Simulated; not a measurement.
Stretching the C1–C2 bond in C2H4O (SMILES CC=O) (multiplicity 1 held, fragments rigid). Energies count from the point at 1.500 Å.
Geometry at that point (charge 0, multiplicity 1):
```tsv
atom	x (Å)	y (Å)	z (Å)
C	-1.1504	0.2077	-0.1133
C	0.3187	0.2754	0.1841
O	1.1109	-0.5935	-0.0708
H	-1.4303	1.0464	-0.7576
H	-1.7156	0.3246	0.8160
H	-1.4068	-0.7352	-0.5923
H	0.6557	1.2136	0.6755
```

Signs of static correlation in cc-pVDZ, with CASSCF(2,2), from runs.

| R (Å) | T1 of restricted CCSD | ⟨S²⟩ of UHF | largest double amplitude of restricted CCSD | weight of the CASSCF reference in MRCISD | CASSCF natural occupations |
|---|---|---|---|---|---|
| 1.200 | 0.015 | 0.000 | 0.090 | 0.888 | 2.00 0.00 |
| 1.350 | 0.015 | 0.000 | 0.095 | 0.887 | 1.99 0.01 |
| 1.500 | 0.014 | 0.000 | 0.097 | 0.886 | 1.99 0.01 |
| 1.650 | 0.015 | 0.000 | 0.098 | 0.885 | 1.98 0.02 |
| 1.800 | 0.016 | 0.000 | 0.098 | 0.884 | 1.96 0.04 |
| 2.026 | 0.018 | 0.000 | 0.098 | 0.883 | 1.92 0.08 |
| 2.251 | 0.021 | 0.465 | 0.145 | 0.882 | 1.86 0.14 |
| 2.626 | 0.025 | ? | 0.260 | 0.881 | 1.70 0.30 |
| 3.001 | 0.027 | 0.962 | ? | 0.881 | 1.49 0.51 |
| 3.451 | 0.028 | 1.006 | 0.493 | 0.881 | 1.28 0.72 |
| 4.051 | 0.028 | 1.020 | 0.615 | 0.881 | 1.12 0.88 |
| 4.801 | 0.027 | 1.022 | 0.699 | 0.881 | 1.03 0.97 |

Problem. Fill in the missing entries.

Solution. 
- 2.626, ⟨S²⟩ of UHF: 0.846
- 3.001, largest double amplitude of restricted CCSD: 0.372

Doubts at one or more of the structures used: a restricted determinant that unrestricted orbitals would lower (R-CCSD(T)/cc-pVDZ); other coupled-cluster roots lie near (R-CCSD(T)/cc-pVDZ); a spin-contaminated determinant (U-CCSD(T)/cc-pVDZ); T1 above 0.05 (U-CCSD(T)/cc-pVDZ); the program's own flag: large difference (U-CCSD(T)/cc-pVDZ).
